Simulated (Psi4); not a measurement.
# Si2H3F (SMILES F[Si][SiH3]): U-wB97X-D/jun-cc-pVDZ (sweep point 2)

What is the energy change on altering one bond length of Si2H3F at U-wB97X-D/jun-cc-pVDZ (sweep point 2)? 

Program for the calculation: Psi4 1.11.

### 1 The system as given

Si2H3F: 6 atoms, total charge 0, spin state triplet. SMILES: `F[Si][SiH3]`. The shape is that of a GFN2-xTB optimisation.

Bond lengths: F1–Si2 1.664 Å, Si2–Si3 2.271 Å, Si3–H4 1.471 Å, Si3–H5 1.463 Å, Si3–H6 1.471 Å. Angles: F1–Si2–Si3 109.4°, Si2–Si3–H4 116.3°, Si2–Si3–H5 100.6°, Si2–Si3–H6 116.1°, H4–Si3–H5 109.3°, H4–Si3–H6 104.9°, H5–Si3–H6 109.4°.

### 2 The energy at U-wB97X-D/jun-cc-pVDZ (sweep point 2)

The input, fh3si2.dat:

```
memory 1.6 GB

molecule molecule1 {
  0 3
  F      0.57750030    -4.28005960     2.37274012
  Si     2.23507357    -2.19280040     0.70373401
  Si    -0.33419807     1.02065998    -0.51547949
  H     -2.45076691     0.34007511    -2.18471237
  H      1.45756466     2.60171824    -1.90688484
  H     -1.48517356     2.51042557     1.53060257
  units bohr
  symmetry c1
}

set basis jun-cc-pVDZ
set reference uks
set puream true
set scf_type pk
set dft_radial_points 99
set dft_spherical_points 590
set maxiter 150

energy_value, wavefunction = energy("wb97x-d", return_wfn=True)
print_variables()
```

The run is started by

```
$ psi4 -i fh3si2.dat -o fh3si2.out -n 1
```

fh3si2.out:

```text
[...]
  Running in c1 symmetry.
[...]
  Nuclear repulsion =  132.965292049810330
[...]
  Multiplicity = 3
[...]
  Nalpha       = 21
  Nbeta        = 19
[...]
    Number of basis functions: 77
[...]
   @UKS iter   1:  -680.47220789679091   -6.09479e-01   5.10416e-03 ADIIS/DIIS
[...]
   @UKS iter   9:  -680.54451564618546   -2.39484e-08   3.20617e-07 DIIS
[...]
   @S^2 Observed:                2.003738909E+00
[...]
    Orbital Energies [Eh]
    ---------------------
    Alpha Occupied:
       1A    -66.346628     2A    -66.307747     3A    -24.828932
       4A     -5.454777     5A     -5.423238     6A     -3.800617
       7A     -3.799532     8A     -3.798584     9A     -3.769335
      10A     -3.766349    11A     -3.766049    12A     -1.290834
      13A     -0.691239    14A     -0.619698    15A     -0.534306
      16A     -0.532352    17A     -0.498650    18A     -0.452866
      19A     -0.449426    20A     -0.343907    21A     -0.267881
    Alpha Virtual:
      22A      0.029950    23A      0.041113    24A      0.059454
      25A      0.067272    26A      0.072555    27A      0.075396
[...]
  @UKS Final Energy:  -680.54451564618546
   => Energetics <=
    Nuclear Repulsion Energy =            132.9652920498103299
    One-Electron Energy =               -1207.9483604245019706
    Two-Electron Energy =                 432.8946738813325510
    DFT Exchange-Correlation Energy =     -38.4545803568570577
    Empirical Dispersion Energy =          -0.0015407959695256
    VV10 Nonlocal Energy =                  0.0000000000000000
    Total Energy =                       -680.5445156461855731
[...]
 Multipole Moments:
 ------------------------------------------------------------------------------------
     Multipole            Electronic (a.u.)      Nuclear  (a.u.)        Total (a.u.)
 ------------------------------------------------------------------------------------
 L = 1.  Multiply by 2.5417464519 to convert [e a0] to [Debye]
 Dipole X            :          2.4684883           -2.2961328            0.1723555
 Dipole Y            :         -5.6808419            6.2376681            0.5568262
 Dipole Z            :          2.6983511           -3.0727639           -0.3744128
 Magnitude           :                                                    0.6927819
[...]
```

Run time: 20 s. Hardware: 1 thread of AMD EPYC 9B14 (Zen 4), shared host; peak memory 1.1 GiB.

### 3 The distorted shape

The input, calc.in:

```
memory 1600 mb

molecule molecule1 {
  0 3
  F      1.63576772    -3.93977283     3.20734333
  Si     3.29334099    -1.85251364     1.53833722
  Si     0.72406935     1.36094674     0.31912372
  H     -2.45076691     0.34007511    -2.18471237
  H      2.51583207     2.94200500    -1.07228163
  H     -0.42690614     2.85071233     2.36520578
  units au
  symmetry c1
}

set {
  basis                jun-cc-pVDZ
  reference            uks
  puream               true
  scf_type             pk
  dft_radial_points    99
  dft_spherical_points 590
  maxiter              150
}

E, wfn = energy('wb97x-d', return_wfn=True)
```

The run is started by

```
$ psi4 -i calc.in -o calc.out -n 1
```

calc.out:

```text
[...]
  Running in c1 symmetry.
[...]
  Nuclear repulsion =  130.697967912486575
[...]
  Multiplicity = 3
[...]
  Nalpha       = 21
  Nbeta        = 19
[...]
    Number of basis functions: 77
[...]
   @UKS iter   1:  -680.39875163475358   -7.03693e-01   5.15779e-03 ADIIS/DIIS
[...]
   @UKS iter  12:  -680.47919545552486   -6.36265e-08   3.53260e-07 DIIS
[...]
   @S^2 Observed:                2.031401382E+00
[...]
    Orbital Energies [Eh]
    ---------------------
    Alpha Occupied:
       1A    -66.360189     2A    -66.340040     3A    -24.836678
       4A     -5.467251     5A     -5.448885     6A     -3.812918
       7A     -3.812096     8A     -3.810980     9A     -3.795251
      10A     -3.792334    11A     -3.791609    12A     -1.298198
      13A     -0.689342    14A     -0.619103    15A     -0.540707
      16A     -0.538919    17A     -0.499868    18A     -0.458238
      19A     -0.397813    20A     -0.349689    21A     -0.275847
    Alpha Virtual:
      22A     -0.007748    23A      0.035016    24A      0.042197
      25A      0.058759    26A      0.067616    27A      0.072886
[...]
  @UKS Final Energy:  -680.47919545552486
   => Energetics <=
    Nuclear Repulsion Energy =            130.6979679124865754
    One-Electron Energy =               -1202.9779290957287685
    Two-Electron Energy =                 430.1638903864649706
    DFT Exchange-Correlation Energy =     -38.3618390380377647
    Empirical Dispersion Energy =          -0.0012856207099249
    VV10 Nonlocal Energy =                  0.0000000000000000
    Total Energy =                       -680.4791954555248594
[...]
 Multipole Moments:
 ------------------------------------------------------------------------------------
     Multipole            Electronic (a.u.)      Nuclear  (a.u.)        Total (a.u.)
 ------------------------------------------------------------------------------------
 L = 1.  Multiply by 2.5417464519 to convert [e a0] to [Debye]
 Dipole X            :          3.3699085           -2.8072821            0.5626264
 Dipole Y            :         -5.5275123            6.0733076            0.5457953
 Dipole Z            :          3.4030673           -3.4758821           -0.0728147
 Magnitude           :                                                    0.7872376
[...]
```

Run time: 25 s. Hardware: 1 thread of AMD EPYC 9B14 (Zen 4), shared host; peak memory 1.1 GiB.

### 4 Summary of results

At U-wB97X-D/jun-cc-pVDZ (sweep point 2):

| quantity | value |
| --- | --- |
| first shape: total energy | -680.54452 Eh |
| first shape: dipole moment | 1.76 D |
| first shape: HOMO energy (highest over α and β) | -7.29 eV |
| first shape: LUMO energy (lowest over α and β) | -2.56 eV |
| first shape: dispersion energy | -4.05 kJ/mol |
| first shape: ⟨S²⟩ | 2.004 |
| distorted shape: total energy | -680.47920 Eh |
| distorted shape: dipole moment | 2.00 D |
| distorted shape: HOMO energy (highest over α and β) | -7.51 eV |
| distorted shape: LUMO energy (lowest over α and β) | -2.91 eV |
| distorted shape: dispersion energy | -3.38 kJ/mol |
| distorted shape: ⟨S²⟩ | 2.031 |
| energy change with the Si3–H4 bond stretched from 1.471 to 2.207 Å | 1.777 eV |

With the Si3–H4 bond stretched from 1.471 to 2.207 Å the energy rises by 1.78 eV (171 kJ/mol). The first shape isn't relaxed at this level, so the change isn't measured from a minimum.
